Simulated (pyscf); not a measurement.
Optimised with ωB97X-D3(BJ)/def2-SVP in PySCF.

Task: For •O–Si(OH)(F)–F + HF → •O–Si(F)(F)–F + H₂O, a four-centre exchange (doublet surface; O–Si, F–H broken, F–Si, H–O formed), PBE/def2-TZVP gives ΔE‡ = 11.9 kcal/mol and ΔE = -5.3 kcal/mol (zero: the separated reactants). In which direction and how far do r²SCAN/def2-TZVP, PBE0-D3(BJ)/def2-TZVP, ωB97M-D3(BJ)/def2-TZVP move these?

Result: r²SCAN: ΔE‡ = 11.5 kcal/mol, ΔE = -6.0 kcal/mol; PBE0-D3(BJ): ΔE‡ = 13.3 kcal/mol, ΔE = -5.5 kcal/mol; ωB97M-D3(BJ): ΔE‡ = 14.7 kcal/mol, ΔE = -6.2 kcal/mol. PBE's barrier lies among them. Its reaction energy is the least negative of the four, within 0.9 kcal/mol of the others. On the product side the descent ends in a bound adduct, 11.1 kcal/mol under the separated species and 31.9 kcal/mol under the saddle at ωB97X-D3(BJ)/def2-TZVP. One saddle was located; it need not be the lowest between these sides.
